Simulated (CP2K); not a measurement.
**GFN1-xTB run of [C2H2FO2]+ (SMILES [O+]#COCF)**

Aim: the vertical ionisation energy of [C2H2FO2]+ at GFN1-xTB, from 2 runs. 

Program for the calculation: CP2K 2026.2.

### Step 1. The structure to begin with

[C2H2FO2]+: 7 atoms, total charge +1, spin state singlet. SMILES: `[O+]#COCF`. The coordinates come from a GFN2-xTB relaxation. This is one conformer, not always the lowest.

Bond lengths: O1–C2 1.119 Å, C2–O3 1.182 Å, O3–C4 1.515 Å, C4–F5 1.301 Å, C4–H6 1.102 Å, C4–H7 1.102 Å. Angles: O1–C2–O3 175.0°, C2–O3–C4 142.6°, O3–C4–F5 104.4°, O3–C4–H6 107.2°, O3–C4–H7 107.2°, F5–C4–H6 110.9°, F5–C4–H7 110.9°, H6–C4–H7 115.4°.

### Step 2. Energy and gradient at GFN1-xTB

Contents of qs.inp:

```
&GLOBAL
    PROJECT_NAME qs
    RUN_TYPE ENERGY_FORCE
    PRINT_LEVEL MEDIUM
&END

&FORCE_EVAL
    METHOD QS
    &DFT
        CHARGE 1
        MULTIPLICITY 1
        &QS
            METHOD XTB
            EPS_DEFAULT 1.0E-10
            &XTB
                GFN_TYPE TBLITE
                &TBLITE
                    METHOD GFN1
                &END
                CHECK_ATOMIC_CHARGES F
            &END
        &END
        &POISSON
            PERIODIC NONE
            POISSON_SOLVER ANALYTIC
        &END
        &SCF
            SCF_GUESS ATOMIC
            EPS_SCF 1.0E-07
            MAX_SCF 150
            ADDED_MOS 2
            &DIAGONALIZATION
                ALGORITHM STANDARD
            &END
            &MIXING
                METHOD DIRECT_P_MIXING
                ALPHA 0.4
            &END
        &END
        &PRINT
            &MOMENTS
                PERIODIC F
                REFERENCE COM
                MAX_MOMENT 1
            &END
            &MO ON
                ENERGIES T
                OCCUPATION_NUMBERS T
                NDIGITS 6
                &EACH
                    QS_SCF 0
                &END
                ADD_LAST NUMERIC
            &END
            &HIRSHFELD OFF
            &END
        &END
    &END
    &SUBSYS
        &CELL
            ABC [angstrom] 12.6 13.5 12.6
            PERIODIC NONE
        &END
        &COORD
            UNIT bohr
            O      2.3322622    -3.8140153     2.4809458
            C      1.6639794    -2.1914209     1.2993946
            O      1.1404497    -0.4638900    -0.0162516
            C     -1.0168427     1.2721825    -0.7416041
            F     -0.0337505     2.8167313    -2.3824344
            H     -1.5970075     2.2889686     0.9812214
            H     -2.4890906     0.0914249    -1.6212905
        &END
        &TOPOLOGY
            &CENTER_COORDINATES
            &END
        &END
    &END
    &PRINT
        &FORCES ON
        &END
    &END
&END
```

Launch:

```bash
$ OMP_NUM_THREADS=1 cp2k.psmp -i qs.inp > qs.out 2>&1
```

Log:

```text
CP2K| version string:                                       CP2K version 2026.2
[...]
 GLOBAL| Method name                                                        CP2K
[...]
 GLOBAL| Run type                                                   ENERGY_FORCE
[...]
                             - Atoms:                                          7
[...]
                             - Spherical basis functions:                     24
[...]
 Number of electrons:                                                         28
[...]
  *** SCF run converged in    15 steps ***
[...]
  Fermi energy:                                                -0.60205559118944
[...]
 TB_DIPOLE| Moment [Debye]         -2.63989928      -0.76219413       1.53614009
 TB_DIPOLE| Derivative [a.u.]       0.00000000       0.00000000       0.00000000
[...]
 ENERGY| Total FORCE_EVAL ( QS ) energy [hartree]            -19.290786408342463
 FORCES| Atomic forces [hartree/bohr]
 FORCES|   Atom     x               y               z               |f|
 FORCES|      1 -4.39388369E-03  6.83953979E-03 -4.72900723E-03   9.40473433E-03
 FORCES|      2  6.23520001E-03 -7.03785107E-04 -9.85814463E-04   6.35176061E-03
 FORCES|      3 -2.82217656E-04 -1.08801031E-02  9.21217028E-03   1.42590452E-02
 FORCES|      4 -6.81602167E-03  9.44131569E-03 -5.35537307E-03   1.28170439E-02
 FORCES|      5 -8.68589642E-04 -1.43708632E-03  1.49539437E-03   2.24852605E-03
 FORCES|      6  2.63896805E-03 -2.76637843E-03 -1.19091764E-03   4.00440842E-03
 FORCES|      7  3.48654460E-03 -4.93502528E-04  1.55354775E-03   3.84877235E-03
 FORCES| Sum     2.77122075E-16  1.71412363E-16 -1.41813644E-16
 FORCES| Total atomic force                                       3.55372977E-16
[...]
```

It took 1.2 s on 1 thread of AMD EPYC 7R43 (Zen 3), shared host; peak memory 0.19 GiB.

### Step 3. Doublet [C2H2FO2]2+ at the same level

Contents of calc.inp:

```
&GLOBAL
  PROJECT_NAME calc
  RUN_TYPE ENERGY_FORCE
  PRINT_LEVEL MEDIUM
&END GLOBAL

&FORCE_EVAL
  METHOD Quickstep
  &DFT
    CHARGE 2
    MULTIPLICITY 2
    UNRESTRICTED_KOHN_SHAM T
    &QS
      METHOD XTB
      EPS_DEFAULT 1.0E-10
      &XTB
        GFN_TYPE TBLITE
        &TBLITE
          METHOD GFN1
        &END TBLITE
        CHECK_ATOMIC_CHARGES F
      &END XTB
    &END QS
    &POISSON
      PERIODIC NONE
      POISSON_SOLVER ANALYTIC
    &END POISSON
    &SCF
      SCF_GUESS ATOMIC
      EPS_SCF 1.0E-07
      MAX_SCF 150
      ADDED_MOS 4
      &DIAGONALIZATION
        ALGORITHM STANDARD
      &END DIAGONALIZATION
      &MIXING
        METHOD DIRECT_P_MIXING
        ALPHA 0.4
      &END MIXING
    &END SCF
    &PRINT
      &MOMENTS
        PERIODIC F
        REFERENCE COM
        MAX_MOMENT 1
      &END MOMENTS
      &MO ON
        ENERGIES T
        OCCUPATION_NUMBERS T
        NDIGITS 6
        &EACH
          QS_SCF 0
        &END EACH
        ADD_LAST NUMERIC
      &END MO
      &HIRSHFELD OFF
      &END HIRSHFELD
    &END PRINT
  &END DFT
  &SUBSYS
    &CELL
      ABC 12.6 13.5 12.6
      PERIODIC NONE
    &END CELL
    &COORD
      UNIT bohr
      O      2.3322622    -3.8140153     2.4809458
      C      1.6639794    -2.1914209     1.2993946
      O      1.1404497    -0.4638900    -0.0162516
      C     -1.0168427     1.2721825    -0.7416041
      F     -0.0337505     2.8167313    -2.3824344
      H     -1.5970075     2.2889686     0.9812214
      H     -2.4890906     0.0914249    -1.6212905
    &END COORD
    &TOPOLOGY
      &CENTER_COORDINATES
      &END CENTER_COORDINATES
    &END TOPOLOGY
  &END SUBSYS
  &PRINT
    &FORCES ON
    &END FORCES
  &END PRINT
&END FORCE_EVAL
```

Launch:

```bash
$ OMP_NUM_THREADS=1 cp2k.psmp calc.inp > calc.out
```

Log:

```text
CP2K| version string:                                       CP2K version 2026.2
[...]
 GLOBAL| Method name                                                        CP2K
[...]
 GLOBAL| Run type                                                   ENERGY_FORCE
[...]
                             - Atoms:                                          7
[...]
                             - Spherical basis functions:                     24
[...]
 Number of electrons:                                                         14
[...]
  *** SCF run converged in    20 steps ***
[...]
  Fermi energy:                                                -1.06236025993522
[...]
 TB_DIPOLE| Moment [Debye]         -5.81538268       1.48545923       0.70692770
 TB_DIPOLE| Derivative [a.u.]       0.00000000       0.00000000       0.00000000
[...]
 ENERGY| Total FORCE_EVAL ( QS ) energy [hartree]            -18.382390643174467
 FORCES| Atomic forces [hartree/bohr]
 FORCES|   Atom     x               y               z               |f|
 FORCES|      1 -1.12625044E-02  2.72042452E-02 -2.00528680E-02   3.56234821E-02
 FORCES|      2  2.78231244E-02 -6.06512112E-02  4.33489710E-02   7.95727903E-02
 FORCES|      3 -4.25357739E-02  4.80533455E-02 -2.66060926E-02   6.94715786E-02
 FORCES|      4  7.53452377E-02 -4.32116260E-03 -2.18461386E-02   7.85673664E-02
 FORCES|      5 -1.46682284E-02 -1.37990998E-02  1.66022966E-02   2.60999680E-02
 FORCES|      6 -1.31416590E-02  1.20602810E-02  1.64224849E-02   2.42456509E-02
 FORCES|      7 -2.15601964E-02 -8.54639807E-03 -7.86865314E-03   2.44907879E-02
 FORCES| Sum    -3.46944695E-18 -1.24900090E-16 -3.64291930E-17
 FORCES| Total atomic force                                       1.30150512E-16
[...]
```

Wall time 1.2 s (1 thread of AMD EPYC 7R43 (Zen 3), shared host); peak memory 0.19 GiB.

### Step 4. What came out

Level: GFN1-xTB.

```
                                               quantity         value
                       singlet [C2H2FO2]+: total energy  -19.29079 Eh
                        singlet [C2H2FO2]+: HOMO energy     -20.57 eV
                        singlet [C2H2FO2]+: LUMO energy     -15.49 eV
                      singlet [C2H2FO2]+: HOMO–LUMO gap       5.08 eV
           singlet [C2H2FO2]+: largest force on an atom    0.733 eV/Å
                      doublet [C2H2FO2]2+: total energy  -18.38239 Eh
doublet [C2H2FO2]2+: HOMO energy (highest over α and β)     -29.12 eV
 doublet [C2H2FO2]2+: LUMO energy (lowest over α and β)     -28.69 eV
          doublet [C2H2FO2]2+: largest force on an atom    4.092 eV/Å
   vertical ionisation energy (to the doublet dication)     24.719 eV
```

**Reading.** The vertical ionisation energy comes to 24.72 eV (570 kcal/mol). The largest force (singlet [C2H2FO2]+) is 0.73 eV/Å: the shape isn't a stationary point for this species at this level. No empirical shift is applied, and without it xTB methods put this difference several eV too high.
